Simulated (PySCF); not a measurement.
**C5H9P: a tour of settings**

Which settings matter for C5H9P (`C=CPC1CC1`), and how do bad ones show?

Computed with PySCF 2.14.0, with density-fitted response routines of our own, on a single molecule, in the gas phase or a continuum. Atoms are numbered from 0 throughout.

### Step 1. The molecule as given

15 atoms, charge 0, multiplicity 1; geometry from: GFN2-xTB.

Bonds of the start (Å): C0–C1 1.32, C1–P2 1.82, P2–C3 1.84, C3–C4 1.50, C4–C5 1.49, C5–C3 1.50, C0–H6 1.08, C0–H7 1.08, C1–H8 1.08, P2–H9 1.40, C3–H10 1.09, C4–H11 1.08, C4–H12 1.08, C5–H13 1.08, C5–H14 1.08.

### Step 2. Spin-spin couplings: wB97X/6-311G**

Job settings and geometry (Å):

```
{"job": {"kind": "j", "xc": "wB97X", "basis": "6-311G**", "scf": {"guess": "1e", "max_cycle": 99}}, "charge": 0, "multiplicity": 1}
C      2.956272    -0.299050     0.031704
C      1.817584     0.374998     0.037789
P      0.451523     0.139747    -1.136098
C     -0.845582    -0.280101     0.101920
C     -1.746978     0.822637     0.582334
C     -2.285284    -0.233902    -0.323399
H      3.752807    -0.082855     0.725975
H      3.140469    -1.094774    -0.672600
H      1.659547     1.188442     0.737714
H      0.769662    -1.186070    -1.461551
H     -0.560647    -1.040318     0.822704
H     -2.046852     0.820526     1.619814
H     -1.602546     1.811992     0.172243
H     -2.959518    -0.972043     0.084741
H     -2.504871     0.038761    -1.345200
```

With the program's defaults for keys left out, this is: wB97X/6-311G** indirect spin-spin coupling, non-relativistic, gas phase.

The run is started by

```
OMP_NUM_THREADS=1 python probes_run.py task.json out
```

This one command runs all jobs of the session in turn.

What it wrote:

```text
final grid: 116320 points
cycle   1  E = -349.0608026788  dE =  2.978e+01  |g| = 1.392e+01  |ddm| = 7.605e+01
cycle   2  E = -368.5048373155  dE = -1.944e+01  |g| = 3.664e+01  |ddm| = 7.926e+01
cycle   3  E = -405.6927514409  dE = -3.719e+01  |g| = 2.729e+01  |ddm| = 1.693e+01
cycle   4  E = -435.8286661646  dE = -3.014e+01  |g| = 2.214e+01  |ddm| = 1.564e+01
cycle   5  E = -451.9224169154  dE = -1.609e+01  |g| = 1.951e+01  |ddm| = 1.196e+01
cycle   6  E = -465.4740026841  dE = -1.355e+01  |g| = 1.807e+01  |ddm| = 3.967e+00
cycle   7  E = -474.9909541558  dE = -9.517e+00  |g| = 1.686e+01  |ddm| = 2.514e+00
cycle   8  E = -484.8540557083  dE = -9.863e+00  |g| = 1.538e+01  |ddm| = 2.470e+00
cycle   9  E = -496.5201548820  dE = -1.167e+01  |g| = 1.406e+01  |ddm| = 3.788e+00
cycle  10  E = -353.0401836571  dE =  1.435e+02  |g| = 1.768e+01  |ddm| = 8.450e+01
cycle  11  E = -488.4962911804  dE = -1.355e+02  |g| = 9.884e+00  |ddm| = 8.784e+01
cycle  12  E = -471.5341570062  dE =  1.696e+01  |g| = 1.034e+01  |ddm| = 2.942e+01
cycle  13  E = -523.1102653586  dE = -5.158e+01  |g| = 4.781e+00  |ddm| = 2.132e+01
cycle  14  E = -523.3690403639  dE = -2.588e-01  |g| = 5.183e+00  |ddm| = 1.527e+01
cycle  15  E = -537.0968077339  dE = -1.373e+01  |g| = 6.989e-01  |ddm| = 9.091e+00
cycle  16  E = -537.1468418147  dE = -5.003e-02  |g| = 5.825e-01  |ddm| = 1.039e+00
cycle  17  E = -537.2287747221  dE = -8.193e-02  |g| = 1.242e-01  |ddm| = 3.874e-01
cycle  18  E = -537.2335573152  dE = -4.783e-03  |g| = 6.675e-02  |ddm| = 1.505e-01
cycle  19  E = -537.2351413129  dE = -1.584e-03  |g| = 2.080e-02  |ddm| = 9.338e-02
cycle  20  E = -537.2353151526  dE = -1.738e-04  |g| = 5.807e-03  |ddm| = 3.405e-02
cycle  21  E = -537.2353316232  dE = -1.647e-05  |g| = 2.683e-03  |ddm| = 1.121e-02
cycle  22  E = -537.2353343520  dE = -2.729e-06  |g| = 8.647e-04  |ddm| = 4.362e-03
cycle  23  E = -537.2353347716  dE = -4.196e-07  |g| = 2.765e-04  |ddm| = 2.189e-03
cycle  24  E = -537.2353348130  dE = -4.141e-08  |g| = 7.688e-05  |ddm| = 6.882e-04
cycle  25  E = -537.2353348175  dE = -4.535e-09  |g| = 1.820e-05  |ddm| = 2.676e-04
cycle  26  E = -537.2353348178  dE = -2.733e-10  |g| = 8.551e-06  |ddm| = 6.610e-05
converged SCF energy = -537.2353348178

Indirect spin-spin couplings (Hz)
  i      j    bonds     total        FC       PSO       DSO        SD
  0 C    1 C    1     72.478    81.696    -9.377     0.159         -
  0 C    2 P    2     -0.487     0.477    -0.783    -0.066    -0.115
  0 C    3 C    3      3.931     3.875     0.088    -0.032         -
  0 C    5 C    4      0.488     0.470     0.079    -0.061         -
  0 C    6 H    1    137.280   136.336     0.351     0.593         -
  0 C    7 H    1    136.097   135.102     0.353     0.642         -
  0 C    8 H    2     -2.017    -0.218    -1.291    -0.508         -
  0 C    9 H    3      6.543     6.718    -0.291     0.116         -
  0 C   10 H    4     -0.220    -0.233     0.017    -0.004         -
  0 C   13 H    5      0.226     0.273     0.159    -0.207         -
  1 C    2 P    1    -18.923   -18.164    -5.824     0.204     4.861
  1 C    3 C    2     -1.502    -1.426    -0.133     0.057         -
  1 C    4 C    3     -0.090    -0.067    -0.024     0.001         -
  1 C    5 C    3      4.834     4.919    -0.022    -0.063         -
  1 C    6 H    2     -1.828    -0.013    -1.310    -0.504         -
  1 C    7 H    2     -1.455     0.385    -1.377    -0.463         -
  1 C    8 H    1    134.206   133.220     0.058     0.929         -
  1 C    9 H    2     -2.743    -2.468    -0.271    -0.004         -
  1 C   10 H    3      2.381     2.248    -0.082     0.215         -
  1 C   12 H    4     -0.307    -0.277    -0.057     0.027         -
  1 C   13 H    4      0.655     0.726     0.183    -0.254         -
  1 C   14 H    4     -0.416    -0.286     0.136    -0.266         -
  2 P    3 C    1    -10.610   -15.083    -1.764     0.242     5.996
  2 P    4 C    2     13.902    14.442    -0.700    -0.013     0.173
  2 P    5 C    2     15.070    15.646    -0.697    -0.015     0.136
  2 P    6 H    3     11.862    11.748     0.477    -0.640     0.277
  2 P    7 H    3      7.633     8.455    -0.404    -0.018    -0.400
  2 P    8 H    2     29.401    30.155    -0.605    -0.271     0.122
  2 P    9 H    1    154.459   151.221     3.759     0.645    -1.166
  2 P   10 H    2     -4.343    -2.998    -0.607    -0.264    -0.474
  2 P   11 H    3      6.452     6.709     0.214    -0.547     0.076
  2 P   12 H    3     14.609    15.032    -0.394     0.153    -0.183
  2 P   13 H    3      6.803     7.062     0.212    -0.541     0.071
  2 P   14 H    3     14.251    14.662    -0.405     0.145    -0.151
  3 C    4 C    1     11.985    12.553    -0.791     0.222         -
  3 C    5 C    1     11.872    12.471    -0.819     0.220         -
  3 C    6 H    4     -1.942    -1.912     0.154    -0.185         -
  3 C    7 H    4     -2.137    -2.061     0.041    -0.117         -
  3 C    8 H    3      2.147     2.121    -0.130     0.155         -
  3 C    9 H    2     -2.150    -2.116    -0.138     0.103         -
  3 C   10 H    1    145.475   143.820     0.503     1.152         -
  3 C   11 H    2     -1.761    -1.840     0.318    -0.239         -
  3 C   12 H    2     -1.652    -1.786     0.344    -0.210         -
  3 C   13 H    2     -1.709    -1.781     0.316    -0.244         -
  3 C   14 H    2     -1.693    -1.822     0.348    -0.218         -
  4 C    5 C    1     15.514    16.264    -0.933     0.184         -
  4 C    9 H    3      7.983     8.217     0.194    -0.429         -
  4 C   10 H    2     -1.032    -1.087     0.308    -0.253         -
  4 C   11 H    1    140.152   138.523     0.779     0.851         -
  4 C   12 H    1    139.413   137.766     0.752     0.895         -
  4 C   13 H    2     -1.443    -1.437     0.348    -0.355         -
  4 C   14 H    2     -1.845    -1.860     0.335    -0.320         -
  5 C    6 H    5      0.366     0.421     0.177    -0.231         -
  5 C    8 H    4     -0.298    -0.225     0.147    -0.220         -
  5 C    9 H    3     -0.350    -0.256     0.030    -0.124         -
  5 C   10 H    2     -1.097    -1.143     0.309    -0.262         -
  5 C   11 H    2     -1.459    -1.453     0.350    -0.356         -
  5 C   12 H    2     -1.845    -1.866     0.336    -0.314         -
  5 C   13 H    1    140.134   138.507     0.786     0.841         -
  5 C   14 H    1    139.621   137.995     0.745     0.880         -
  6 H    7 H    2     -1.344    -1.140     3.239    -3.443         -
  6 H    8 H    3     10.088    10.469     0.232    -0.613         -
  6 H    9 H    4     -0.790    -0.547     1.036    -1.279         -
  6 H   14 H    6     -0.163     0.073     0.675    -0.911         -
  7 H    8 H    3     13.760    14.711     2.245    -3.196         -
  7 H   11 H    6     -0.209    -0.008     0.613    -0.813         -
  7 H   12 H    6     -0.274     0.004     0.595    -0.873         -
  7 H   13 H    6     -0.173    -0.002     0.468    -0.639         -
  7 H   14 H    6     -0.194     0.053     0.415    -0.662         -
  8 H    9 H    3      7.601     8.506     1.585    -2.490         -
  8 H   12 H    5      0.194     0.011    -0.654     0.837         -
  8 H   13 H    5     -0.193    -0.008     0.795    -0.981         -
  8 H   14 H    5     -0.280    -0.016     0.659    -0.922         -
  9 H   10 H    3      3.557     3.371    -0.352     0.538         -
  9 H   11 H    4      0.681     1.132     1.113    -1.563         -
  9 H   12 H    4     -0.920    -0.110     1.013    -1.823         -
  9 H   13 H    4     -0.268    -0.114     0.541    -0.694         -
  9 H   14 H    4     -0.492    -0.267     0.112    -0.336         -
 10 H   11 H    3      6.930     6.863     0.196    -0.129         -
 10 H   12 H    3      4.043     4.368     2.280    -2.606         -
 10 H   13 H    3      7.092     7.030     0.212    -0.151         -
 10 H   14 H    3      4.076     4.408     2.291    -2.623         -
 11 H   12 H    2     -5.465    -5.324     2.711    -2.851         -
 11 H   13 H    3      7.072     7.118     0.406    -0.452         -
 11 H   14 H    3      4.075     4.455     2.378    -2.757         -
 12 H   13 H    3      4.108     4.486     2.373    -2.751         -
 12 H   14 H    3      7.441     7.393     0.255    -0.206         -
 13 H   14 H    2     -5.606    -5.455     2.745    -2.895         -
```

Run time: 2.1 min. Hardware: 1 thread, shared host.

Despite a poor start guess, the SCF converged in 26 cycles.

The basis is not made for couplings: without tight functions at the nuclei these values are rough.

A choice of the couplings up to four bonds, sorted by the number of bonds, with means over like pairs; isotopes 13C, 1H, 31P:

| pair | bonds | J (Hz) | Fermi contact (Hz) | dihedral (°) |
| --- | --- | --- | --- | --- |
| P2–H9 | 1 | 154.5 | 151.2 | – |
| C3–H10 | 1 | 145.5 | 143.8 | – |
| C4–H11 | 1 | 140.1 | 138.5 | – |
| C4–H12 | 1 | 139.5 | 137.9 | – |
| C0–H6 | 1 | 137.3 | 136.3 | – |
| C0–H7 | 1 | 136.1 | 135.1 | – |
| C1–H8 | 1 | 134.2 | 133.2 | – |
| C0–C1 | 1 | 72.5 | 81.7 | – |
| C1–P2 | 1 | -18.9 | -18.2 | – |
| P2–H8 | 2 | 29.4 | 30.2 | – |
| P2–C4 | 2 | 14.5 | 15.0 | – |
| H11–H12 | 2 | -5.5 | -5.4 | – |
| P2–H10 | 2 | -4.3 | -3.0 | – |
| C1–H9 | 2 | -2.7 | -2.5 | – |
| C3–H9 | 2 | -2.1 | -2.1 | – |
| C0–H8 | 2 | -2.0 | -0.2 | – |
| C4–H14 | 2 | -1.8 | -1.9 | – |
| C1–H6 | 2 | -1.8 | 0.0 | – |
| P2–H12 | 3 | 14.4 | 14.8 | 1 |
| H7–H8 | 3 | 13.8 | 14.7 | -178 |
| P2–H6 | 3 | 11.9 | 11.7 | 177 |
| H6–H8 | 3 | 10.1 | 10.5 | 1 |
| P2–H7 | 3 | 7.6 | 8.5 | -3 |
| H8–H9 | 3 | 7.6 | 8.5 | -159 |
| H12–H14 | 3 | 7.4 | 7.4 | 0 |
| H11–H13 | 3 | 7.1 | 7.1 | 0 |
| H10–H11 | 3 | 7.0 | 6.9 | 1 |
| C3–H7 | 4 | -2.1 | -2.1 | – |
| C3–H6 | 4 | -1.9 | -1.9 | – |

The spin-dipole term was solved for some atoms only; pairs without it lack that part.

### Step 3. Spin-spin couplings: PBE0/pcSseg-1

The job, as its differences from that of step 2:

```diff
@@ -1,2 +1,2 @@
-{"job": {"kind": "j", "xc": "wB97X", "basis": "6-311G**", "scf": {"guess": "1e", "max_cycle": 99}}, "charge": 0, "multiplicity": 1}
+{"job": {"kind": "j", "xc": "PBE0", "basis": "pcSseg-1"}, "charge": 0, "multiplicity": 1}
 C      2.956272    -0.299050     0.031704
```

Method: PBE0/pcSseg-1 indirect spin-spin coupling, non-relativistic, gas phase.

What it wrote:

```text
coarse grid: 12640 points
cycle   1  E = -536.7515651659  dE =  7.130e-01  |g| = 3.643e-01  |ddm| = 3.468e+00
cycle   2  E = -536.7465383820  dE =  5.027e-03  |g| = 3.985e-01  |ddm| = 6.641e-01
cycle   3  E = -536.7881864705  dE = -4.165e-02  |g| = 3.412e-02  |ddm| = 3.752e-01
cycle   4  E = -536.7884085953  dE = -2.221e-04  |g| = 1.867e-02  |ddm| = 6.562e-02
cycle   5  E = -536.7884893582  dE = -8.076e-05  |g| = 5.758e-03  |ddm| = 2.310e-02
cycle   6  E = -536.7884973352  dE = -7.977e-06  |g| = 2.108e-03  |ddm| = 7.466e-03
final grid: 116320 points
cycle   7  E = -536.8259888986  dE = -2.847e-05  |g| = 8.976e-03  |ddm| = 2.943e-02
cycle   8  E = -536.8259758152  dE =  1.308e-05  |g| = 1.149e-02  |ddm| = 1.787e-02
cycle   9  E = -536.8260096001  dE = -3.378e-05  |g| = 1.242e-03  |ddm| = 1.049e-02
cycle  10  E = -536.8260099843  dE = -3.842e-07  |g| = 2.436e-04  |ddm| = 1.113e-03
cycle  11  E = -536.8260099986  dE = -1.433e-08  |g| = 7.316e-05  |ddm| = 3.209e-04
cycle  12  E = -536.8260099999  dE = -1.284e-09  |g| = 2.395e-05  |ddm| = 1.001e-04
cycle  13  E = -536.8260100000  dE = -1.475e-10  |g| = 4.267e-06  |ddm| = 2.857e-05
converged SCF energy = -536.8260100000

Indirect spin-spin couplings (Hz)
  i      j    bonds     total        FC       PSO       DSO        SD
  0 C    1 C    1     93.308   102.607    -9.456     0.156         -
  0 C    2 P    2      3.046     4.036    -0.839    -0.066    -0.086
  0 C    3 C    3      6.807     6.743     0.096    -0.032         -
  0 C    4 C    4     -0.166    -0.150     0.033    -0.049         -
  0 C    5 C    4      0.514     0.489     0.087    -0.061         -
  0 C    6 H    1    162.528   161.384     0.569     0.574         -
  0 C    7 H    1    161.949   160.759     0.570     0.621         -
  0 C    8 H    2     -6.884    -5.103    -1.267    -0.514         -
  0 C    9 H    3      6.796     6.971    -0.291     0.116         -
  0 C   10 H    4     -0.322    -0.341     0.023    -0.004         -
  0 C   13 H    5      0.264     0.311     0.161    -0.207         -
  1 C    2 P    1      2.712     5.158    -7.210     0.205     4.560
  1 C    3 C    2     -3.046    -2.936    -0.168     0.057         -
  1 C    4 C    3      0.038     0.063    -0.026     0.002         -
  1 C    5 C    3      4.976     5.070    -0.031    -0.063         -
  1 C    6 H    2     -6.221    -4.433    -1.277    -0.511         -
  1 C    7 H    2     -5.806    -3.974    -1.363    -0.469         -
  1 C    8 H    1    159.899   158.736     0.258     0.906         -
  1 C    9 H    2     -3.041    -2.733    -0.305    -0.004         -
  1 C   10 H    3      2.237     2.105    -0.082     0.214         -
  1 C   12 H    4     -0.372    -0.332    -0.067     0.027         -
  1 C   13 H    4      0.786     0.862     0.179    -0.254         -
  1 C   14 H    4     -0.477    -0.339     0.128    -0.266         -
  2 P    3 C    1     21.693    17.676    -2.202     0.243     5.976
  2 P    4 C    2     11.396    12.013    -0.772    -0.013     0.168
  2 P    5 C    2     11.975    12.618    -0.751    -0.015     0.124
  2 P    6 H    3     10.485    10.468     0.369    -0.643     0.291
  2 P    7 H    3      4.737     5.762    -0.533    -0.020    -0.472
  2 P    8 H    2     22.974    24.006    -0.854    -0.276     0.098
  2 P    9 H    1    166.177   162.899     3.512     0.641    -0.876
  2 P   10 H    2     -8.938    -7.414    -0.768    -0.269    -0.487
  2 P   11 H    3      5.246     5.523     0.197    -0.549     0.076
  2 P   12 H    3      9.826    10.224    -0.357     0.152    -0.194
  2 P   13 H    3      5.552     5.843     0.186    -0.544     0.067
  2 P   14 H    3      9.695    10.079    -0.380     0.143    -0.147
  3 C    4 C    1     24.468    25.106    -0.859     0.220         -
  3 C    5 C    1     24.679    25.347    -0.886     0.218         -
  3 C    6 H    4     -2.246    -2.212     0.151    -0.185         -
  3 C    7 H    4     -2.491    -2.405     0.030    -0.117         -
  3 C    8 H    3      1.930     1.907    -0.132     0.155         -
  3 C    9 H    2     -1.635    -1.605    -0.134     0.104         -
  3 C   10 H    1    171.808   170.023     0.656     1.129         -
  3 C   11 H    2     -2.763    -2.886     0.367    -0.245         -
  3 C   12 H    2     -2.742    -2.894     0.367    -0.215         -
  3 C   13 H    2     -2.648    -2.766     0.368    -0.250         -
  3 C   14 H    2     -2.717    -2.865     0.371    -0.223         -
  4 C    5 C    1     27.550    28.378    -1.011     0.182         -
  4 C    9 H    3      7.861     8.105     0.185    -0.429         -
  4 C   10 H    2     -2.228    -2.313     0.343    -0.258         -
  4 C   11 H    1    168.759   166.979     0.949     0.831         -
  4 C   12 H    1    167.924   166.136     0.913     0.874         -
  4 C   13 H    2     -2.585    -2.606     0.380    -0.359         -
  4 C   14 H    2     -2.941    -2.984     0.368    -0.325         -
  5 C    6 H    5      0.392     0.444     0.179    -0.232         -
  5 C    8 H    4     -0.315    -0.243     0.148    -0.220         -
  5 C    9 H    3     -0.252    -0.162     0.034    -0.124         -
  5 C   10 H    2     -2.363    -2.439     0.343    -0.267         -
  5 C   11 H    2     -2.620    -2.642     0.382    -0.361         -
  5 C   12 H    2     -3.036    -3.085     0.368    -0.319         -
  5 C   13 H    1    168.992   167.213     0.958     0.822         -
  5 C   14 H    1    168.520   166.752     0.908     0.860         -
  6 H    7 H    2     -2.203    -2.169     3.460    -3.493         -
  6 H    8 H    3      9.885    10.290     0.225    -0.630         -
  6 H    9 H    4     -0.962    -0.731     1.054    -1.285         -
  6 H   10 H    5      0.159     0.251     0.338    -0.430         -
  6 H   12 H    6     -0.195    -0.026     0.457    -0.625         -
  6 H   14 H    6     -0.163     0.080     0.671    -0.914         -
  7 H    8 H    3     14.841    15.737     2.320    -3.215         -
  7 H    9 H    4     -0.391    -1.025    -1.281     1.914         -
  7 H   11 H    6     -0.221    -0.012     0.607    -0.816         -
  7 H   12 H    6     -0.319    -0.026     0.583    -0.876         -
  7 H   13 H    6     -0.193    -0.014     0.462    -0.641         -
  7 H   14 H    6     -0.203     0.059     0.402    -0.664         -
  8 H    9 H    3      7.663     8.575     1.588    -2.500         -
  8 H   12 H    5      0.228     0.043    -0.653     0.837         -
  8 H   13 H    5     -0.213    -0.031     0.802    -0.984         -
  8 H   14 H    5     -0.282    -0.015     0.658    -0.926         -
  9 H   10 H    3      3.433     3.227    -0.323     0.530         -
  9 H   11 H    4      0.724     1.187     1.105    -1.568         -
  9 H   12 H    4     -1.170    -0.322     0.979    -1.827         -
  9 H   13 H    4     -0.293    -0.135     0.541    -0.699         -
  9 H   14 H    4     -0.619    -0.380     0.102    -0.340         -
 10 H   11 H    3      6.604     6.528     0.220    -0.143         -
 10 H   12 H    3      3.988     4.260     2.352    -2.623         -
 10 H   13 H    3      6.715     6.643     0.237    -0.165         -
 10 H   14 H    3      3.927     4.205     2.363    -2.641         -
 11 H   12 H    2     -7.476    -7.447     2.874    -2.902         -
 11 H   13 H    3      6.591     6.635     0.422    -0.466         -
 11 H   14 H    3      3.969     4.298     2.446    -2.775         -
 12 H   13 H    3      3.967     4.293     2.442    -2.768         -
 12 H   14 H    3      6.972     6.919     0.274    -0.221         -
 13 H   14 H    2     -7.622    -7.584     2.908    -2.947         -
```

Wall time 56 s (1 thread, shared host).

This basis has no tight s functions, so the Fermi-contact terms are rough.

In short: J(C3,H10) 171.8 Hz, J(C4,H11) 168.9 Hz, J(C4,H12) 168.2 Hz (means over like pairs).

### Step 4. NMR shieldings: wB97X/cc-pVDZ-PP

The job, as its differences from that of step 3:

```diff
@@ -1,2 +1,2 @@
-{"job": {"kind": "j", "xc": "PBE0", "basis": "pcSseg-1"}, "charge": 0, "multiplicity": 1}
+{"job": {"kind": "nmr", "xc": "wB97X", "basis": "cc-pVDZ-PP", "pop": false, "scf": {"aux": "cc-pvdz-ri", "max_cycle": 97}}, "charge": 0, "multiplicity": 1}
 C      2.956272    -0.299050     0.031704
```

Method: wB97X/cc-pVDZ-PP.

What it wrote:

```text
KeyError: 'Element c (Z=6) not found in basis cc-pVDZ-PP version 0'
```

Diagnosis: The basis cc-pVDZ-PP has no functions for an element of the molecule, so the input was refused before any integral. The remedy is to choose a basis that covers all elements.

[end of part 1 of 2]
